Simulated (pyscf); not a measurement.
Elementary routes open to F–CH(F)–O–SiH₃ (SMILES FC(F)O[SiH3]) in the gas phase (singlet surface):
A. O=C(F)–F (SMILES O=C(F)F) + SiH₄ (SMILES [SiH4]) (C–H, O–Si broken; H–Si formed)
B. F–C:–O–SiH₃ (SMILES F[C]O[SiH3]) [singlet] + HF (SMILES F) (C–F, C–H broken; F–H formed)
C. O=CH–F (SMILES O=CF) + F–SiH₃ (SMILES F[SiH3]) (C–F, O–Si broken; F–Si formed)

Single points on ωB97X-D3(BJ)/def2-SVP structures (PySCF, gas phase).

Rank the routes by free-energy barrier at 900 K, lowest first, for ωB97M-D3(BJ)/def2-TZVP energies (ideal gas, 1 atm, RRHO with modes under 100 cm⁻¹ raised to 100, one conformer, R ln 2 for rigid chiral ones).

C (31.7 kcal/mol), B (59.4 kcal/mol), A (68.1 kcal/mol)

Route C is the fastest of these, ahead of the next by 27.7 kcal/mol. The most stable products are those of C (ΔG = -38.5 kcal/mol), so kinetics and thermodynamics agree. At 298 K C is still the fastest. B: On the product side the descent ends in a bound adduct, 10.7 kcal/mol under the separated species and 21.0 kcal/mol under the saddle at ωB97X-D3(BJ)/def2-TZVP. Only these routes are compared; each barrier is that of the saddle found, and lower ones may exist.
